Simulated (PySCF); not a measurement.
H$_{2}$S, charge -1, doublet, at the geometry of the source list (a state made from the parent by changing its charge; the spin is typed, not shown lowest) (in this run its highest filled SCF level lies above zero, so its values depend strongly on the basis, on diffuse functions most of all); MP2/def2-TZVPD in PySCF.

Input for PySCF:
```python
from pyscf import gto, scf, mp

mol = gto.Mole()
mol.atom = '''
    S    -0.036100    0.612300   -0.000000
    H    -0.937100   -0.362400   -0.000000
    H     0.973200   -0.249900    0.000000
'''
mol.basis = 'def2-tzvpd'
mol.charge = -1
mol.spin = 1
mol.verbose = 4
mol.build()

mf = scf.UHF(mol)
mf.kernel()

pt = mp.MP2(mf, frozen=5)
pt.kernel()
print('E(MP2) = %.10f' % pt.e_tot)
mf.analyze()
```

The log (banner, timings and long lists left out):

```
PySCF version 2.14.0

[INPUT] verbose = 4
[INPUT] num. atoms = 3
[INPUT] num. electrons = 19
[INPUT] charge = -1
[INPUT] spin (= nelec alpha-beta = 2S) = 1
[INPUT] symmetry False subgroup None
[INPUT] Mole.unit = angstrom
[INPUT] Symbol           X                Y                Z      unit          X                Y                Z       unit  Magmom
[INPUT]  1 S     -0.036100000000   0.612300000000   0.000000000000 AA   -0.068219113097   1.157079306071   0.000000000000 Bohr   0.0
[INPUT]  2 H     -0.937100000000  -0.362400000000   0.000000000000 AA   -1.770862351330  -0.684836747542   0.000000000000 Bohr   0.0
[INPUT]  3 H      0.973200000000  -0.249900000000   0.000000000000 AA    1.839081464427  -0.472242558529   0.000000000000 Bohr   0.0

nuclear repulsion = 13.0336731671505
number of shells = 26
number of NR pGTOs = 94
number of NR cGTOs = 64
basis = def2-tzvpd
ecp = {}

******** <class 'pyscf.scf.uhf.UHF'> ********
method = UHF
initial guess = minao
damping factor = 0
level_shift factor = 0
DIIS = <class 'pyscf.scf.diis.CDIIS'>
diis_start_cycle = 1
diis_space = 8
diis_damp = 0
SCF conv_tol = 1e-09
SCF conv_tol_grad = None
SCF max_cycles = 50
direct_scf = True
direct_scf_tol = 1e-13
number electrons alpha = 10  beta = 9
Set gradient conv threshold to 3.16228e-05
init E= -398.551438040147

cycle= 1 E= -398.620383591462  delta_E= -0.0689  |g|= 0.133  |ddm|= 10.3
cycle= 2 E= -398.638087828626  delta_E= -0.0177  |g|= 0.0581  |ddm|= 1.69
cycle= 3 E= -398.641121022218  delta_E= -0.00303  |g|= 0.0198  |ddm|= 0.729
cycle= 4 E= -398.642492345112  delta_E= -0.00137  |g|= 0.00849  |ddm|= 0.634
cycle= 5 E= -398.643154769755  delta_E= -0.000662  |g|= 0.00563  |ddm|= 0.401
cycle= 6 E= -398.643707141677  delta_E= -0.000552  |g|= 0.00389  |ddm|= 0.572
cycle= 7 E= -398.644199424191  delta_E= -0.000492  |g|= 0.00164  |ddm|= 1.13
cycle= 8 E= -398.644250571502  delta_E= -5.11e-05  |g|= 0.000875  |ddm|= 0.315
cycle= 9 E= -398.644269540523  delta_E= -1.9e-05  |g|= 0.000443  |ddm|= 0.297
cycle= 10 E= -398.644270218503  delta_E= -6.78e-07  |g|= 0.000118  |ddm|= 0.0281
cycle= 11 E= -398.644270276952  delta_E= -5.84e-08  |g|= 4.14e-05  |ddm|= 0.011
cycle= 12 E= -398.644270280859  delta_E= -3.91e-09  |g|= 1.34e-05  |ddm|= 0.00103
cycle= 13 E= -398.644270281347  delta_E= -4.88e-10  |g|= 4.79e-06  |ddm|= 0.00065
Extra cycle  E= -398.644270281385  delta_E= -3.81e-11  |g|= 2.56e-06  |ddm|= 8.89e-05
converged SCF energy = -398.644270281385  <S^2> = 0.75122752  2S+1 = 2.0012271

******** <class 'pyscf.mp.ump2.UMP2'> ********
nocc = (np.int64(5), np.int64(4)), nmo = (59, 59)
frozen orbitals 5
E(UMP2) = -398.837901841598  E_corr = -0.193631560212344
E(SCS-UMP2) = -398.838753935766  E_corr = -0.194483654381045
E_corr(same-spin) = -0.0437010206235783
E_corr(oppo-spin) = -0.149930539588765
E(MP2) = -398.8379018416
**** SCF Summaries ****
Total Energy =                        -398.644270281385218
Nuclear Repulsion Energy =              13.033673167150468
One-electron Energy =                 -579.959913245678422
Two-electron Energy =                  168.281969797142722
Two-electron Coulomb Energy =          194.104323255243230
DFT Exchange-Correlation Energy =      -25.822353458100508
**** MO energy ****
                             alpha | beta                alpha | beta
MO #1   energy= -91.780376559123   | -91.779325082143   occ= 1 | 1
MO #2   energy= -8.78791150278381  | -8.78618774773086  occ= 1 | 1
MO #3   energy= -6.46880356706834  | -6.46803265917887  occ= 1 | 1
MO #4   energy= -6.4685300821529   | -6.46659239118093  occ= 1 | 1
MO #5   energy= -6.46683529984921  | -6.46634068329662  occ= 1 | 1
MO #6   energy= -0.810821035222546 | -0.802626558032944 occ= 1 | 1
MO #7   energy= -0.412931101573776 | -0.412219269963806 occ= 1 | 1
MO #8   energy= -0.330786240867848 | -0.327539411910664 occ= 1 | 1
MO #9   energy= -0.210228158891919 | -0.209881178401741 occ= 1 | 1
MO #10  energy= 0.0599988199295503 | 0.200800009716695  occ= 1 | 0
MO #11  energy= 0.183455222839724  | 0.20313772522597   occ= 0 | 0
MO #12  energy= 0.19808709420317   | 0.217435866137699  occ= 0 | 0
MO #13  energy= 0.202638636770217  | 0.235954801229947  occ= 0 | 0
MO #14  energy= 0.280171528316782  | 0.300593254633014  occ= 0 | 0
MO #15  energy= 0.353021306937365  | 0.365249011771501  occ= 0 | 0
MO #16  energy= 0.365541595188263  | 0.381262100668748  occ= 0 | 0
MO #17  energy= 0.374453854347175  | 0.384485447111403  occ= 0 | 0
MO #18  energy= 0.376824139125271  | 0.392106205623381  occ= 0 | 0

To work with the spin densities directly, `use mulliken_meta_spin()` only printing them here.

 ** Mulliken spin pop alpha/beta on meta-lowdin orthogonal AOs **
 ** Mulliken Spin Density (per AO)  **
spin_pop of  0 S 1s        0.00000
spin_pop of  0 S 2s        0.00000
spin_pop of  0 S 3s        0.01972
spin_pop of  0 S 4s        0.10284
spin_pop of  0 S 5s        0.16441
spin_pop of  0 S 6s        0.09148
spin_pop of  0 S 2px      -0.00000
spin_pop of  0 S 2py       0.00000
spin_pop of  0 S 2pz      -0.00000
spin_pop of  0 S 3px      -0.00269
spin_pop of  0 S 3py       0.02914
spin_pop of  0 S 3pz      -0.00224
spin_pop of  0 S 4px      -0.00075
spin_pop of  0 S 4py       0.08678
spin_pop of  0 S 4pz       0.00106
spin_pop of  0 S 5px       0.00064
spin_pop of  0 S 5py       0.14670
spin_pop of  0 S 5pz      -0.00000
spin_pop of  0 S 6px       0.00028
spin_pop of  0 S 6py       0.07365
spin_pop of  0 S 6pz      -0.00003
spin_pop of  0 S 7px       0.00008
spin_pop of  0 S 7py       0.02298
spin_pop of  0 S 7pz      -0.00001
spin_pop of  0 S 3dxy     -0.00023
spin_pop of  0 S 3dyz      0.00016
spin_pop of  0 S 3dz^2     0.00329
spin_pop of  0 S 3dxz      0.00000
spin_pop of  0 S 3dx2-y2    0.00000
spin_pop of  0 S 4dxy     -0.00007
spin_pop of  0 S 4dyz     -0.00002
spin_pop of  0 S 4dz^2     0.00014
spin_pop of  0 S 4dxz     -0.00000
spin_pop of  0 S 4dx2-y2   -0.00000
spin_pop of  0 S 5dxy      0.00001
spin_pop of  0 S 5dyz     -0.00006
spin_pop of  0 S 5dz^2     0.00142
spin_pop of  0 S 5dxz     -0.00000
spin_pop of  0 S 5dx2-y2   -0.00001
spin_pop of  0 S 4f-3      0.00178
spin_pop of  0 S 4f-2     -0.00000
spin_pop of  0 S 4f-1      0.00138
spin_pop of  0 S 4f+0      0.00002
spin_pop of  0 S 4f+1     -0.00001
spin_pop of  0 S 4f+2     -0.00000
spin_pop of  0 S 4f+3      0.00006
spin_pop of  1 H 1s        0.04925
spin_pop of  1 H 2s        0.04568
spin_pop of  1 H 3s        0.00040
spin_pop of  1 H 2px       0.00156
spin_pop of  1 H 2py       0.00683
spin_pop of  1 H 2pz       0.00035
spin_pop of  1 H 3px       0.00394
spin_pop of  1 H 3py       0.02081
spin_pop of  1 H 3pz       0.00021
spin_pop of  2 H 1s        0.04927
spin_pop of  2 H 2s        0.04567
spin_pop of  2 H 3s        0.00040
spin_pop of  2 H 2px       0.00241
spin_pop of  2 H 2py       0.00598
spin_pop of  2 H 2pz       0.00035
spin_pop of  2 H 3px       0.00633
spin_pop of  2 H 3py       0.01843
spin_pop of  2 H 3pz       0.00021
 ** Mulliken Spin Density (per atom)  **
spin density of  0 S =      0.74190
spin density of  1 H =      0.12904
spin density of  2 H =      0.12906
 ** Mulliken pop alpha/beta on meta-lowdin orthogonal AOs **
 ** Mulliken pop       alpha | beta **
In total            10.00000 | 9.00000
 ** Mulliken atomic charges   ( Nelec_alpha | Nelec_beta ) **
charge of  0S =     -0.94792  (     8.84491      8.10301 )
charge of  1H =     -0.02603  (     0.57753      0.44850 )
charge of  2H =     -0.02605  (     0.57756      0.44849 )

WARN: System has nonzero charge -1; the dipole moment is origin-dependent.
Location of origin: [0. 0. 0.]

Dipole moment(X, Y, Z, Debye): -0.19547,  3.32183,  0.00000
```
